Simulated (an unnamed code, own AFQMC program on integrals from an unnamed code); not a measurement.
# NH3+ (quartet): AFQMC on the coupled-cluster ladder, cc-pVDZ, part 2 of 2

unnamed code, Gaussian basis, and an in-house AFQMC program on its integrals; all values are calculated; cc-pVDZ, frozen cores.

## 11. Phaseless AFQMC, single-determinant trial on UHF

It reads the integrals that the CCSD(T) run on this determinant wrote.

The run is started by

```sh
$ afqmc ham --method phaseless --trial hf --walkers 140 --populations 1 --least-time 40 --time-step 0.005 --steps-per-block 20 --equilibration-blocks 112 --max-blocks 600 --target-error 0.0009600000000000001 --factor-cut 1e-05 --start spin_pure --seed 3563 --taylor-order 6
```

Log:

```text
orbitals 28  electrons 5 2  factors 210 of 265
reference energy -55.36010900 Eh
CCSD correlation -0.14209373 Eh in 14 cycles, weight of the determinant in the CISD state 0.8916
energy of the start -55.360323 Eh
 block  time / (1/Eh)  mean weight  energy / Eh
     1     0.100  1.0014  -55.398902
     2     0.200  1.0014  -55.426729
     3     0.300  1.0001  -55.443382
     4     0.400  1.0021  -55.455716
     5     0.500  1.0013  -55.465632
     6     0.600  0.9999  -55.469370
     7     0.700  1.0012  -55.470303
     8     0.800  1.0001  -55.473436
     9     0.900  1.0004  -55.476517
    10     1.000  1.0009  -55.479665
    18     1.800  1.0001  -55.484943
    35     3.500  0.9995  -55.487347
    52     5.200  1.0014  -55.497833
    69     6.900  0.9999  -55.507211
    86     8.600  1.0011  -55.523357
   103    10.300  1.0012  -55.489321
   120    12.000  1.0012  -55.533835
   137    13.700  0.9996  -55.496101
   154    15.400  1.0024  -55.521750
   171    17.100  0.9996  -55.500120
   188    18.800  1.0002  -55.508101
   205    20.500  1.0014  -55.484472
   222    22.200  1.0006  -55.529271
   239    23.900  1.0007  -55.511745
   256    25.600  1.0005  -55.511294
   273    27.300  1.0010  -55.499213
   290    29.000  1.0004  -55.504511
   307    30.700  1.0004  -55.496660
   324    32.400  1.0000  -55.515025
   341    34.100  1.0017  -55.502306
   358    35.800  0.9996  -55.500031
   375    37.500  0.9999  -55.494007
   392    39.200  1.0004  -55.490227
   409    40.900  1.0003  -55.519776
   426    42.600  1.0000  -55.498867
   443    44.300  1.0002  -55.508643
   460    46.000  0.9985  -55.502398
   477    47.700  1.0008  -55.492069
   494    49.400  1.0010  -55.502918
   511    51.100  1.0000  -55.520223
   528    52.800  1.0010  -55.496772
   545    54.500  0.9976  -55.503798
   562    56.200  0.9984  -55.489170
   579    57.900  1.0002  -55.492855
   596    59.600  0.9998  -55.491403
   613    61.300  1.0006  -55.499555
   630    63.000  0.9991  -55.521565
   647    64.700  0.9981  -55.520249
   664    66.400  1.0004  -55.505651
   681    68.100  1.0013  -55.505106
   698    69.800  0.9999  -55.502917
blocks merged  error / Eh  count
     1  0.000521  600
     2  0.000689  300
     4  0.000889  150
     8  0.001059  75
    16  0.001194  37
    32  0.001136  18
    64  0.001232  9
energy -55.505844 +/- 0.001194 Eh
```

Energy -1510.3909 ± 0.0325 eV. Caveats: constraint bias not in the error.

## 12. Free-projection AFQMC, CISD trial on UHF

It reads the integrals that the CCSD(T) run on this determinant wrote.

The run is started by

```sh
$ afqmc ham --method free --trial cisd --walkers 70 --time-step 0.03 --max-blocks 80 --target-error 0.00032 --factor-cut 1e-05 --seed 3313 --times 0,0.3,0.6,1.2,1.8,2.4,3.6,4.8,6 --taylor-order 8
```

Log:

```text
orbitals 28  electrons 5 2  factors 210 of 265
reference energy -55.36010900 Eh
CCSD correlation -0.14209373 Eh in 14 cycles, weight of the determinant in the CISD state 0.8916
repeat  energy at the last time / Eh  error
    10  -55.508107  0.001818
    20  -55.507874  0.001010
    30  -55.507684  0.000721
    40  -55.507384  0.000634
    50  -55.507107  0.000565
    60  -55.507343  0.000518
    70  -55.507008  0.000546
    80  -55.507008  0.000521
time / (1/Eh)  energy / Eh  error  mean overlap
  0.00  -55.502239  0.000075  1.1215
  0.30  -55.505060  0.000106  1.1233
  0.60  -55.506231  0.000129  1.1193
  1.20  -55.506644  0.000171  1.1326
  1.80  -55.506978  0.000196  1.1325
  2.40  -55.506974  0.000227  1.1373
  3.60  -55.506878  0.000243  1.1287
  4.80  -55.507272  0.000329  1.1472
  6.00  -55.507008  0.000521  1.1782
energy -55.507008 +/- 0.000521 Eh
```

Energy -1510.4226 ± 0.0142 eV. Caveats: remainder of the start not in the error; error above the target.

## 13. Phaseless AFQMC, first-order trial on UHF (settings varied)

It reads the integrals that the CCSD(T) run on this determinant wrote.

The run is started by

```sh
$ afqmc ham --method phaseless --trial mp1 --walkers 160 --populations 1 --least-time 40 --time-step 0.0025 --steps-per-block 25 --equilibration-blocks 96 --max-blocks 320 --target-error 0.00064 --factor-cut 0.0001 --start spin_pure --seed 4495 --taylor-order 6
```

Log:

```text
orbitals 28  electrons 5 2  factors 177 of 265
reference energy -55.36010900 Eh
CCSD correlation -0.14209278 Eh in 14 cycles, weight of the determinant in the CISD state 0.8916
energy of the start -55.477857 Eh
 block  time / (1/Eh)  mean weight  energy / Eh
     1     0.062  0.9998  -55.480715
     2     0.125  1.0005  -55.483627
     3     0.188  0.9999  -55.485564
     4     0.250  0.9999  -55.487846
     5     0.312  0.9996  -55.489782
     6     0.375  0.9997  -55.491530
     7     0.438  1.0002  -55.492706
     8     0.500  1.0007  -55.493708
     9     0.562  0.9998  -55.494134
    10     0.625  1.0003  -55.494256
    11     0.688  1.0001  -55.494733
    21     1.312  1.0001  -55.497536
    31     1.938  0.9995  -55.500408
    41     2.562  0.9994  -55.501992
    51     3.188  1.0005  -55.500895
    61     3.812  1.0003  -55.500197
    71     4.438  1.0007  -55.499474
    81     5.062  1.0004  -55.501379
    91     5.688  1.0000  -55.500816
   101     6.312  0.9995  -55.502132
   111     6.938  0.9995  -55.501828
   121     7.562  0.9994  -55.501941
   131     8.188  1.0001  -55.503185
   141     8.812  1.0004  -55.505782
   151     9.438  1.0002  -55.507298
   161    10.062  1.0005  -55.505458
   171    10.688  0.9992  -55.503890
   181    11.312  0.9995  -55.507252
   191    11.938  1.0000  -55.507642
   201    12.563  0.9992  -55.504737
   211    13.188  0.9994  -55.505661
   221    13.812  1.0004  -55.507142
   231    14.438  0.9990  -55.509295
   241    15.062  1.0001  -55.505117
   251    15.688  1.0002  -55.510125
   261    16.312  0.9994  -55.511804
   271    16.938  0.9995  -55.510278
   281    17.562  0.9998  -55.509206
   291    18.188  1.0002  -55.509595
   301    18.812  0.9999  -55.512426
   311    19.438  1.0000  -55.511316
   321    20.062  1.0003  -55.512293
   331    20.688  1.0004  -55.509929
   341    21.312  1.0001  -55.505575
   351    21.938  0.9995  -55.506892
   361    22.562  1.0001  -55.508114
   371    23.188  0.9998  -55.506962
   381    23.812  0.9998  -55.508627
   391    24.438  1.0005  -55.517270
   401    25.062  1.0009  -55.511438
   411    25.688  1.0009  -55.505272
blocks merged  error / Eh  count
     1  0.000202  320
     2  0.000279  160
     4  0.000378  80
     8  0.000519  40
    16  0.000716  20
    32  0.000976  10
energy -55.508011 +/- 0.000716 Eh
```

Energy -1510.4499 ± 0.0195 eV. The run doesn't count as converged. Caveats: constraint bias not in the error; error not settled; halves of the run differ. The error still grows with block length (0.0141 to 0.0266 eV), so the bar may be too small.

## 14. Phaseless AFQMC, CISD trial on UHF (settings varied)

It reads the integrals that the CCSD(T) run on this determinant wrote.

The run is started by

```sh
$ afqmc ham --method phaseless --trial cisd --walkers 40 --populations 1 --least-time 40 --time-step 0.01 --steps-per-block 10 --equilibration-blocks 100 --max-blocks 200 --target-error 0.00064 --factor-cut 1e-05 --start determinant --seed 9192 --taylor-order 8
```

Log:

```text
orbitals 28  electrons 5 2  factors 210 of 265
reference energy -55.36010900 Eh
CCSD correlation -0.14209373 Eh in 14 cycles, weight of the determinant in the CISD state 0.8916
energy of the start -55.502203 Eh
 block  time / (1/Eh)  mean weight  energy / Eh
     1     0.100  0.9912  -55.501761
     2     0.200  1.0037  -55.501830
     3     0.300  1.0005  -55.502259
     4     0.400  0.9984  -55.502618
     5     0.500  1.0015  -55.502785
     6     0.600  0.9952  -55.502910
     7     0.700  1.0025  -55.503300
     8     0.800  1.0029  -55.502943
     9     0.900  0.9989  -55.504313
    10     1.000  0.9989  -55.503262
    15     1.500  1.0007  -55.505412
    22     2.200  1.0031  -55.507739
    29     2.900  0.9981  -55.510063
    36     3.600  0.9993  -55.507371
    43     4.300  0.9985  -55.505720
    50     5.000  0.9978  -55.507229
    57     5.700  1.0022  -55.500954
    64     6.400  0.9992  -55.508248
    71     7.100  0.9980  -55.507716
    78     7.800  1.0012  -55.506409
    85     8.500  0.9989  -55.502658
    92     9.200  0.9963  -55.503851
    99     9.900  1.0056  -55.508826
   106    10.600  0.9996  -55.513876
   113    11.300  0.9938  -55.506222
   120    12.000  1.0018  -55.502157
   127    12.700  1.0021  -55.508137
   134    13.400  0.9991  -55.506375
   141    14.100  1.0013  -55.504655
   148    14.800  1.0006  -55.502240
   155    15.500  1.0030  -55.507999
   162    16.200  1.0005  -55.503384
   169    16.900  0.9977  -55.508769
   176    17.600  1.0033  -55.504153
   183    18.300  0.9954  -55.512275
   190    19.000  0.9976  -55.509683
   197    19.700  0.9971  -55.505038
   204    20.400  0.9989  -55.505791
   211    21.100  1.0072  -55.505036
   218    21.800  1.0006  -55.511021
   225    22.500  0.9968  -55.508108
   232    23.200  0.9925  -55.504919
   239    23.900  0.9987  -55.504913
   246    24.600  0.9989  -55.507328
   253    25.300  0.9991  -55.506992
   260    26.000  1.0027  -55.504005
   267    26.700  1.0033  -55.509489
   274    27.400  1.0032  -55.503646
   281    28.100  1.0073  -55.507379
   288    28.800  1.0036  -55.501695
   295    29.500  0.9994  -55.506179
blocks merged  error / Eh  count
     1  0.000228  200
     2  0.000289  100
     4  0.000343  50
     8  0.000441  25
    16  0.000421  12
energy -55.506419 +/- 0.000441 Eh
```

Energy -1510.4066 ± 0.0120 eV. The run doesn't count as converged. Caveats: constraint bias not in the error; error not settled.

## 15. Phaseless AFQMC, CID trial on UHF (settings varied)

It reads the integrals that the CCSD(T) run on this determinant wrote.

The run is started by

```sh
$ afqmc ham --method phaseless --trial cid --walkers 2 --populations 1 --least-time 40 --time-step 0.02 --steps-per-block 50 --equilibration-blocks 10 --max-blocks 20 --target-error 0.00064 --factor-cut 1e-05 --start spin_pure --seed 6530 --release-times 0.3,0.6,0.9,1.2 --release-step 0.05 --release-every 1 --taylor-order 8
```

Log:

```text
orbitals 28  electrons 5 2  factors 210 of 265
reference energy -55.36010900 Eh
CCSD correlation -0.14209373 Eh in 14 cycles, weight of the determinant in the CISD state 0.8916
energy of the start -55.502626 Eh
 block  time / (1/Eh)  mean weight  energy / Eh
     1     1.000  1.0162  -55.500323
     2     2.000  1.0166  -55.499988
     3     3.000  0.9783  -55.502758
     4     4.000  0.9781  -55.509372
     5     5.000  1.0254  -55.513462
     6     6.000  1.0089  -55.505708
     7     7.000  1.0250  -55.515000
     8     8.000  1.0332  -55.496749
     9     9.000  1.0069  -55.499592
    10    10.000  0.9476  -55.496579
    11    11.000  1.0689  -55.509074
    12    12.000  0.9990  -55.483991
    13    13.000  1.0248  -55.505636
    14    14.000  1.0033  -55.520533
    15    15.000  0.9913  -55.492435
    16    16.000  1.0055  -55.493313
    17    17.000  0.9912  -55.506236
    18    18.000  1.0132  -55.533606
    19    19.000  0.9533  -55.500114
    20    20.000  1.0328  -55.502930
    21    21.000  0.9733  -55.497290
    22    22.000  0.9776  -55.496962
    23    23.000  1.0346  -55.519336
    24    24.000  0.9622  -55.513707
    25    25.000  1.0008  -55.500885
    26    26.000  0.9597  -55.484169
    27    27.000  1.0163  -55.514474
    28    28.000  1.0055  -55.513918
    29    29.000  0.9969  -55.527742
    30    30.000  0.9725  -55.523323
blocks merged  error / Eh  count
     1  0.003088  20
     2  0.003831  10
released: time / (1/Eh)  energy / Eh  error  mean overlap
  0.30  -55.508590  0.002903  1.0286
  0.60  -55.507838  0.003311  1.0317
  0.90  -55.508293  0.002766  0.9526
  1.20  -55.506578  0.002644  1.0325
energy -55.507083 +/- 0.003088 Eh
```

Energy -1510.4247 ± 0.0840 eV. The run doesn't count as converged. Caveats: constraint bias not in the error; error not settled; error above the target.

## 16. All levels side by side

On the UHF determinant, counted from CCSDT(Q) (a yardstick, not exact):

```
                                                             level  energy (eV)  from CCSDT(Q) (kJ/mol)  statistical error (kJ/mol)
                                                                HF   -1506.4253                  +388.0                                  
                                                               MP2   -1509.6050                   +81.2                                  
                                                              CCSD   -1510.2919                   +15.0                                  
                                                           CCSD(T)   -1510.3917                    +5.3                                  
                                                          CCSDT(Q)   -1510.4469                     0.0                                  
               Phaseless AFQMC, CISD trial, step 0.005, 70 walkers   -1510.4415                    +0.5                         0.9
Phaseless AFQMC, single-determinant trial, step 0.005, 140 walkers   -1510.3909                    +5.4                         3.1
          Free-projection AFQMC, CISD trial, step 0.03, 70 walkers   -1510.4226                    +2.3                         1.4
```

The functionals' totals stand on their own zeros and serve differences with other points: PBE -1512.431 eV; r2SCAN -1513.481 eV; PBE0 -1512.536 eV; B3LYP -1514.292 eV; wB97M-V -1513.243 eV; B2PLYP -1512.604 eV.

## 17. Outcome

The summary covers parts 1 to 2.

| quantity | value |
| --- | --- |
| CCSD(T) on UHF from CCSDT(Q) | +5.3 kJ/mol |
| Phaseless AFQMC, CISD trial on UHF from CCSDT(Q) | +0.5 ± 0.9 kJ/mol |
| Phaseless AFQMC, single-determinant trial on UHF from CCSDT(Q) | +5.4 ± 3.1 kJ/mol |
| Free-projection AFQMC, CISD trial on UHF from CCSDT(Q) | +2.3 ± 1.4 kJ/mol |

On UHF the phaseless walk with the CISD trial lies +0.5 kJ/mol from CCSDT(Q), within three error bars. Free projection has no constraint; at the last time it gives +2.3 ± 1.4 kJ/mol, and from a start that isn't spin pure other spins can mix in. Error bars are statistical and leave out the constraint, the time step and what remains of the start.
